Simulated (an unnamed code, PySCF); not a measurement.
Molecule: C6H13S, charge 0, multiplicity 2. It need not be the lowest isomer of its formula. SMILES: CSCCC[CH]C
Geometry from a B3LYP-D3(BJ)/def2-TZVP (unnamed code) optimisation:
```xyz
20

C     -3.2759     1.2698    -0.4745
C     -2.9384    -0.0119     0.1971
C     -1.7363    -0.7959    -0.1936
C     -0.4127    -0.1889     0.3261
C      0.7981    -1.0069    -0.1048
S      2.3995    -0.3877     0.4964
C      2.5586     1.1273    -0.4862
H     -2.6657     2.1085    -0.1037
H     -3.0974     1.2142    -1.5532
H     -4.3186     1.5509    -0.3150
H     -3.4368    -0.2571     1.1276
H     -1.6744    -0.8588    -1.2875
H     -1.8164    -1.8220     0.1777
H     -0.3216     0.8343    -0.0449
H     -0.4388    -0.1270     1.4161
H      0.8442    -1.0898    -1.1938
H      0.7289    -2.0225     0.2907
H      3.5404     1.5434    -0.2647
H      1.8006     1.8639    -0.2237
H      2.5040     0.9044    -1.5525
```
Charge 0, spin multiplicity 2.


Quantity: enthalpy of formation at 298 K (from the atomisation energy, B3LYP-D3(BJ)/def2-TZVP harmonic zero-point and thermal terms from PySCF, and the atoms' enthalpies of formation in the G2/97 table; no spin-orbit terms, and no core term in the frozen-core levels), in kcal/mol. Cores are frozen in the correlated levels unless marked. UHF or UKS for open shells. No spin-orbit coupling. No relativistic terms. The coupled-cluster limit lacks core correlation, which all-electron functionals hold. CBS marks a two-point X^-3 extrapolation of the correlation energy; Hartree-Fock from the larger set. The bracket is a focal-point correction in the basis named.

```csv
level,program,enthalpy of formation at 298 K (kcal/mol)
HF/cc-pV(D+d)Z,unnamed code,491.7
PBE/def2-TZVPD,unnamed code,-9.5
CAM-B3LYP-D3(BJ)/def2-TZVPD,unnamed code + dftd3,11.1
MP2/cc-pV(D+d)Z,unnamed code,130.8
```

Predict the RI-MP2/CBS(cc-pV(T+d)Z,cc-pV(Q+d)Z)+[CCSD(T)-MP2]/cc-pV(T+d)Z result (unnamed code).

18.2 kcal/mol, so MP2/cc-pV(D+d)Z differs from it by 112.6 kcal/mol.
